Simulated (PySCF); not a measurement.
# One shape, several levels: C5H12S (butyl methyl sulfide)

We compute a comparison of 6 runs (BLYP/6-31G*, PBE/6-31G*, SVWN5/6-31G*, TPSS/6-31G*, revPBE/6-31G*, CCSD(T)/6-31G*) of C5H12S (butyl methyl sulfide). 

The calculation is run with PySCF 2.14.0.

### 1 Starting point

The species is C5H12S (18 atoms), meant as a singlet with charge 0. SMILES: `CCCCSC`. The C3–H12 distance was set to 2.406 Å, away from the relaxed value. At this shape a bond of the SMILES string is far longer than usual.

Bond lengths: C1–C2 1.523 Å, C2–C3 1.526 Å, C3–C4 1.521 Å, C4–S5 1.825 Å, S5–C6 1.815 Å, C1–H7 1.088 Å, C1–H8 1.088 Å, C1–H9 1.087 Å, C2–H10 1.092 Å, C2–H11 1.092 Å, C3–H13 1.093 Å, C4–H14 1.090 Å, C4–H15 1.091 Å, C6–H16 1.085 Å, C6–H17 1.086 Å, C6–H18 1.087 Å. Some angles: C1–C2–C3 111.8°, C2–C3–C4 112.2°, C3–C4–S5 113.5°, C4–S5–C6 99.9°, C1–C2–H10 109.7°, C1–C2–H11 109.5°, C3–C2–H10 109.0°, C3–C2–H11 109.1°, C2–C1–H7 110.7°, C2–C1–H8 110.6°.

### 2 The energy at BLYP/6-31G(d) (spherical functions) (run 1)

job.py reads:

```python
from pyscf import gto, dft

mol = gto.M(
    atom='''
C    1.215003   0.788675   2.152902
C    1.304053   1.030695   0.651862
C    0.072683   0.506535  -0.081758
C    0.144173   0.763785  -1.579448
S    0.117313   2.535725  -2.015838
C   -1.653637   2.880235  -1.816798
H    0.347323   1.293675   2.572372
H    1.126743  -0.275195   2.364482
H    2.104363   1.164925   2.652362
H    1.404743   2.100245   0.456792
H    2.194003   0.537025   0.254692
H   -0.126530  -1.865830   0.267520
H   -0.823557   0.975495   0.331522
H    1.082333   0.388735  -1.987728
H   -0.686327   0.292255  -2.106128
H   -1.802827   3.915965  -2.102458
H   -1.947917   2.737905  -0.781158
H   -2.224657   2.227725  -2.471978
''',
    charge=0,
    verbose=4,
    max_memory=1860,
    basis='6-31g*',
)

mf = dft.RKS(mol, xc='blyp')
mf.conv_tol = 1e-10
mf.grids.level = 5
mf.kernel()
if not mf.converged:
    mf = mf.newton().run(mf.mo_coeff, mf.mo_occ)

e_tot = mf.e_tot
print(f'total energy: {e_tot:.8f} hartree')
```

Launch:

```bash
$ OMP_NUM_THREADS=1 python job.py
```

The log of the run:

```text
PySCF version 2.14.0

[... 98 lines left out ...]
converged SCF energy = -595.627638451272
total energy: -595.62763845 hartree
```

Run time: 2 min. Hardware: 1 thread of Intel Xeon at 2.50GHz (Skylake/Cascade Lake), shared host; peak memory 0.63 GiB.

### 3 A single-point energy at PBE/6-31G(d) (spherical functions) (run 2)

run.py reads:

```python
from pyscf import gto, dft

mol = gto.M(
    atom='''
C    1.215003   0.788675   2.152902
C    1.304053   1.030695   0.651862
C    0.072683   0.506535  -0.081758
C    0.144173   0.763785  -1.579448
S    0.117313   2.535725  -2.015838
C   -1.653637   2.880235  -1.816798
H    0.347323   1.293675   2.572372
H    1.126743  -0.275195   2.364482
H    2.104363   1.164925   2.652362
H    1.404743   2.100245   0.456792
H    2.194003   0.537025   0.254692
H   -0.126530  -1.865830   0.267520
H   -0.823557   0.975495   0.331522
H    1.082333   0.388735  -1.987728
H   -0.686327   0.292255  -2.106128
H   -1.802827   3.915965  -2.102458
H   -1.947917   2.737905  -0.781158
H   -2.224657   2.227725  -2.471978
''',
    verbose=4,
    basis='6-31g*',
    spin=0,
    charge=0,
    max_memory=1860,
)

mf = dft.RKS(mol)
mf.xc = 'pbe'
mf.conv_tol = 1e-10
mf.grids.level = 5
mf.kernel()
if not mf.converged:
    mf = mf.newton().run(mf.mo_coeff, mf.mo_occ)

e_final = mf.e_tot
print('E(%s) = %.9f' % ('PBE', e_final))
```

Launch:

```bash
$ OMP_NUM_THREADS=1 python run.py
```

The log of the run:

```text
PySCF version 2.14.0

[... 97 lines left out ...]
converged SCF energy = -595.30631032614
E(PBE) = -595.306310326
```

Run time: 1.9 min. Hardware: 1 thread of Intel Xeon at 2.50GHz (Skylake/Cascade Lake), shared host; peak memory 0.63 GiB.

### 4 A single-point energy at SVWN5/6-31G(d) (spherical functions) (run 3)

run.py reads:

```python
from pyscf import gto, dft

mol = gto.Mole()
mol.atom = [
    ('C', (1.215003, 0.788675, 2.152902)),
    ('C', (1.304053, 1.030695, 0.651862)),
    ('C', (0.072683, 0.506535, -0.081758)),
    ('C', (0.144173, 0.763785, -1.579448)),
    ('S', (0.117313, 2.535725, -2.015838)),
    ('C', (-1.653637, 2.880235, -1.816798)),
    ('H', (0.347323, 1.293675, 2.572372)),
    ('H', (1.126743, -0.275195, 2.364482)),
    ('H', (2.104363, 1.164925, 2.652362)),
    ('H', (1.404743, 2.100245, 0.456792)),
    ('H', (2.194003, 0.537025, 0.254692)),
    ('H', (-0.126530, -1.865830, 0.267520)),
    ('H', (-0.823557, 0.975495, 0.331522)),
    ('H', (1.082333, 0.388735, -1.987728)),
    ('H', (-0.686327, 0.292255, -2.106128)),
    ('H', (-1.802827, 3.915965, -2.102458)),
    ('H', (-1.947917, 2.737905, -0.781158)),
    ('H', (-2.224657, 2.227725, -2.471978)),
]
mol.charge = 0
mol.verbose = 3
mol.basis = '6-31g*'
mol.spin = 0
mol.max_memory = 1860
mol.build()

mf = dft.RKS(mol, xc='svwn')
mf.conv_tol = 1e-10
mf.grids.level = 5
mf.kernel()
if not mf.converged:
    mf = mf.newton().run(mf.mo_coeff, mf.mo_occ)

etot = mf.e_tot
print('E = %.10f Eh' % etot)
```

Launch:

```bash
$ OMP_NUM_THREADS=1 python run.py
```

The log of the run:

```text
converged SCF energy = -592.49643917174
E = -592.4964391717 Eh
```

Wall time 64 s (1 thread of Intel Xeon at 2.50GHz (Skylake/Cascade Lake), shared host); peak memory 0.44 GiB.

Runs 4 to 5 aren't shown in full; the table further down has their settings and results.

### 5 The energy at CCSD(T)/6-31G(d) (spherical functions) (run 6)

run.py reads:

```python
from pyscf import gto, scf, cc

molecule = gto.M(
    atom='''
C      2.296023     1.490380     4.068395
C      2.464303     1.947731     1.231841
C      0.137351     0.957212    -0.154500
C      0.272447     1.443344    -2.984724
S      0.221689     4.791826    -3.809382
C     -3.124921     5.442855    -3.433251
H      0.656345     2.444691     4.861079
H      2.129236    -0.520043     4.468223
H      3.976670     2.201389     5.012238
H      2.654580     3.968888     0.863212
H      4.146065     1.014830     0.481298
H     -0.239107    -3.525908     0.505540
H     -1.556297     1.843418     0.626486
H      2.045313     0.734603    -3.756262
H     -1.296970     0.552282    -3.980005
H     -3.406849     7.400101    -3.973070
H     -3.681030     5.173891    -1.476175
H     -4.203992     4.209790    -4.671361
''',
    unit='bohr',
    charge=0,
    basis='6-31g*',
    verbose=3,
    max_memory=1860,
)

hf = scf.RHF(molecule)
hf.conv_tol = 1e-10
hf.kernel()
if not hf.converged:
    hf = hf.newton().run(hf.mo_coeff, hf.mo_occ)

mycc = cc.CCSD(hf, frozen=10)
mycc.kernel()
e_t = mycc.ccsd_t()
energy = mycc.e_tot + e_t
print('E(%s) = %.9f' % ('CCSD(T)', energy))
```

Launch:

```bash
$ OMP_NUM_THREADS=1 python run.py
```

The log of the run:

```text
converged SCF energy = -593.635918286912
E(CCSD) = -594.5339052682895  E_corr = -0.8979869813775612
CCSD(T) correction = -0.0368318612494996
E(CCSD(T)) = -594.570737130
```

It took 3.8 min on 1 thread of Intel Xeon at 2.50GHz (Skylake/Cascade Lake), shared host; peak memory 1 GiB.

### 6 All runs side by side

```
run                                 level  integration grid  frozen core orbitals  energy (Eh)  dipole moment (D) of the reference  HOMO energy (eV)  LUMO energy (eV)  wall time
  1     BLYP/6-31G* (spherical functions)                 5                     –  -595.627638                                1.86             -5.10             -3.09      2 min
  2      PBE/6-31G* (spherical functions)                 5                     –  -595.306310                                1.73             -5.26             -3.23    1.9 min
  3    SVWN5/6-31G* (spherical functions)                 5                     –  -592.496439                                1.55             -5.30             -3.27       64 s
  4     TPSS/6-31G* (spherical functions)                 5                     –  -595.829837                                1.92             -5.43             -3.22    2.7 min
  5   revPBE/6-31G* (spherical functions)                 5                     –  -595.632139                                1.79             -5.24             -3.20    1.7 min
  6  CCSD(T)/6-31G* (spherical functions)                 –                    10  -594.570737                                2.40             -8.25              1.00    3.8 min
```

### 7 What came out

| quantity | value |
| --- | --- |
| run 6: total energy | -594.57074 Eh |
| run 6: dipole moment (Hartree–Fock density) | 2.40 D |
| run 6: HOMO energy (Hartree–Fock orbitals) | -8.25 eV |
| run 6: LUMO energy (Hartree–Fock orbitals) | 1.00 eV |
| run 6: HOMO–LUMO gap (Hartree–Fock orbitals) | 9.25 eV |
| run 6: correlation energy (10 core orbitals frozen) | -934.8 mEh |
| run 6: (T) correction | -36.83 mEh |
| run 6: T1 diagnostic | 0.024 |

**Reading.** Over runs 1, 2, 3, 4, 5 the dipole moment (its size) runs from 1.55 D (SVWN5/6-31G*) to 1.92 D (TPSS/6-31G*). Over runs 1, 2, 3, 4, 5 the HOMO–LUMO gap runs from 2.01 eV (BLYP/6-31G*) to 2.21 eV (TPSS/6-31G*). Totals of different functionals can't be ranked against each other. In runs 1, 2, 3, 4, 5, 6 a closed-shell determinant meets a far-stretched bond, which it describes badly. All runs together took 13 min, the longest 3.8 min.
